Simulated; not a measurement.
in.yaml

```yaml
crystal:
  periodic: [false, false, false]
  atoms:
    - {symbol: B, position_ang: [0.126013, -1.102856, 1.848954]}
    - {symbol: Ge, position_ang: [-0.038861, 0.248626, 0.503643]}
    - {symbol: Cl, position_ang: [0.037760, -0.221249, -1.612012]}
    - {symbol: H, position_ang: [0.120868, 1.693320, 0.572473]}
basis:
  gaussian: {orbitals: def2-SVP}
magnetization: {spin_polarized: true, initial_magnetization: 3}
correlation: {method: ccsd, electrons: outside_noble_gas, diis_vectors: 2}
scf: {lower_state_search: off}
```

```sh
$ dft run in.yaml --threads 1 --pin off --events-out ev --progress --plain --max-ram 2393MiB
```

Log:

```
these checks for a lower state are left out or cut short: stability, starts, cluster_reference, orbital_swaps, neighbouring_geometries, increment
671 factors; integrals over basis functions are off by at most 1.4e-3 eV
mean field evaluation 1: about -69647.7900 eV, gradient 1.1e1 eV
mean field evaluation 2: about -69647.8184 eV, gradient 1.1e1 eV
mean field evaluation 4: about -69649.7730 eV, gradient 3.3e0 eV
mean field evaluation 8: about -69650.1222 eV, gradient 3.2e-1 eV
mean field -69650.12568185 eV, -2559.5949082572 hartree, gradient 2.6e-6 eV, S^2 3.755979; 0 other end points of the search recorded, 0 dependent functions left out
20 core orbitals not correlated: weight in the atoms' cores, before any rotation towards them, 0.999 or more for the frozen orbitals, at most 0.001 for the correlated occupied ones
reference -69650.12568185 eV, -2559.5949082572 hartree; 9, 6 occupied and 40, 43 virtual orbitals, 671 factors
second order -6.66771282 eV of doubles, -0.00000000 eV of singles
cycle   1  -7.32743485 eV  change   -6.6e-1 eV  update   7.4e-2
cycle   2  -7.57644097 eV  change   -2.5e-1 eV  update   3.0e-2
cycle   3  -7.62450463 eV  change   -4.8e-2 eV  update   1.6e-2
cycle   4  -7.63110075 eV  change   -6.6e-3 eV  update   7.6e-3
cycle   5  -7.63101560 eV  change    8.5e-5 eV  update   4.0e-3
cycle   6  -7.62895005 eV  change    2.1e-3 eV  update   1.4e-3
cycle   7  -7.62756084 eV  change    1.4e-3 eV  update   7.6e-4
cycle   8  -7.62714184 eV  change    4.2e-4 eV  update   3.8e-4
cycle   9  -7.62696219 eV  change    1.8e-4 eV  update   2.2e-4
cycle  10  -7.62683810 eV  change    1.2e-4 eV  update   1.4e-4
cycle  11  -7.62679400 eV  change    4.4e-5 eV  update   7.1e-5
cycle  12  -7.62677437 eV  change    2.0e-5 eV  update   4.7e-5
cycle  13  -7.62676148 eV  change    1.3e-5 eV  update   2.9e-5
cycle  14  -7.62676182 eV  change   -3.4e-7 eV  update   1.7e-5
Total energy: -69657.75244367 eV, -2559.8751865844 hartree
Checks for a lower state left out: stability, starts, cluster_reference, orbital_swaps, neighbouring_geometries, increment
```

Ran on 1 thread of Intel Xeon, shared host: 7.5 s wall, 0.21 GiB peak host memory.
